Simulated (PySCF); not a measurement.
C₄H₇OP.
Atom-mapped SMILES: `[CH3:1][O:2][C:3]1=[C:4]([CH3:5])[PH:6]1`

Geometry (GFN2-xTB, Å), atoms numbered from 1 in this order:
```xyz
13
C4H7OP angstrom
C     -2.459    0.062    0.423
O     -1.156    0.584    0.606
C     -0.188   -0.026   -0.060
C      1.103   -0.134   -0.257
C      2.463    0.290    0.113
P      0.154   -1.298   -1.340
H     -3.156    0.865    0.655
H     -2.603   -0.275   -0.609
H     -2.628   -0.782    1.099
H      3.122   -0.574    0.186
H      2.440    0.809    1.071
H      2.871    0.962   -0.643
H      0.035   -0.482   -2.502
```

NICS = −σ at a ghost point: NICS(0) at the centroid of the ring atoms, NICS(1) 1 Å to either side along the normal of their mean plane, zz for the tensor component along that normal. Level: GIAO PBE0/pcSseg-1 (PySCF, non-relativistic, gas phase) on the GFN2-xTB geometry, one conformer.

Ring bond lengths (Å), with Mayer bond orders in brackets: C3–C4 1.311 (1.67), C4–P6 1.852 (0.86), P6–C3 1.837 (0.94).

Question: Give the NICS values of each ring in ppm.

Answer: 
```tsv
ring	type	NICS(0)	NICS(1), two faces	NICS(1)zz, two faces	rms pucker (Å)	centre to ring atoms, mean (Å)
C3–C4–P6	3-membered ring with P; formal bonds 1 double, 2 single	-28.8	-8.4 / -5.2	-15.2 / -10.5	0.00	0.96
```

Question: What can be read from them?

Answer: 
- C3–C4–P6: mean NICS(1)zz -12.9 ppm, shielded. A hydrogen on P6, outside the ring, lies 1.45 Å from a NICS(1) probe. The two faces differ by 4.7 ppm, so no symmetry operation interchanges them. NICS(0) lies 22 ppm below the mean NICS(1).

Question: How equal are the bonds by HOMA? HOMA = 1 − mean of α(R − Ropt)² over the ring bonds, with Krygowski's 1993 parameters (CC: Ropt 1.388 Å, α 257.7 Å⁻²; CP: Ropt 1.698 Å, α 118.91 Å⁻²).

Answer: 
- C3–C4–P6: HOMA -1.21; the largest term is that of C4–P6, α(R − Ropt)² = 2.81.

The run took 15 s on one thread, Intel Xeon Platinum 8375C at 2.90 GHz (x86_64) (shared host), and the process peaked at 0.70 GiB of memory. This is the whole shielding run at PBE0/pcSseg-1, SCF included.
